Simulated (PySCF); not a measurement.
Species: 1,3-dioxane, C4H8O2.
Structure used (GFN2-xTB, normal-mode sample at 300 K), in Å, numbered top down from 1:
```
atom  x, y, z in Å
C1     0.832    0.972   -0.192
C2     1.160   -0.573   -0.073
O3     0.204   -1.420   -0.605
C4    -1.068   -1.159   -0.133
O5    -1.531    0.135   -0.380
C6    -0.645    1.061    0.202
H7     0.912    1.290   -1.230
H8     1.353    1.653    0.480
H9     2.106   -0.813   -0.548
H10    1.346   -0.931    0.977
H11   -1.823   -1.765   -0.615
H12   -1.036   -1.222    0.984
H13   -1.074    1.975   -0.128
H14   -0.670    0.970    1.302
```

Computed, not measured: TDDFT CAM-B3LYP/def2-SVPD, vertical, gas phase, core orbitals frozen in the response (PySCF 2.14.0, density-fitted response routines). This is a thermally displaced structure (GFN2-xTB, normal-mode sample at 300 K), isolated molecule.

Ground-to-excited transition dipoles (e·a0, same axes as the geometry; the sign carries no meaning), for the states with f of 0.002 or more among the lowest 5:

```
state  E (eV)      μx      μy      μz
   S1   7.630   0.032   0.082   0.113
   S2   7.712  -0.058  -0.002  -0.341
   S3   8.280   0.075   0.077  -0.292
   S4   8.339   0.047  -0.132   0.586
   S5   8.370  -0.023  -0.294   0.370
```

Question: Work out the oscillator strengths.

Answer: f = (2/3) ΔE |μ|² with ΔE in hartree (27.2114 eV).

```tsv
state	|μ|² (au)	|μ| (D)	f
S1	0.020	0.36	0.004
S2	0.119	0.88	0.023
S3	0.097	0.79	0.020
S4	0.363	1.53	0.074
S5	0.224	1.20	0.046
```

Question: What angle do the transition dipoles of S2 and S3 make?

Answer: |cos θ| = |μa·μb| / (|μa| |μb|) = 0.88, so θ ≈ 28° (taken between 0 and 90°, since the signs are arbitrary).

Question: How is the summed strength of these states shared among x, y and z?

Answer: (2/3) Σ ΔE μα² gives 0.003 for x, 0.024 for y and 0.140 for z, 0.166 in all.

Question: What peak molar absorption coefficient would the strongest computed level give as a lone Gaussian band 0.3 eV wide at half height?

Answer: ε(max) = 2.175×10⁸ f / FWHM, with the width in cm⁻¹. S4: 2.175×10⁸ × 0.0742 / 2420 ≈ 6700 L mol⁻¹ cm⁻¹.

Without π bonds the low states may be Rydberg-like; a valence basis with one diffuse set may place them up to an eV too high.

Run time: the TDDFT CAM-B3LYP/def2-SVPD run behind this (14 atoms in its input) took 32 s on one thread (processor not recorded).
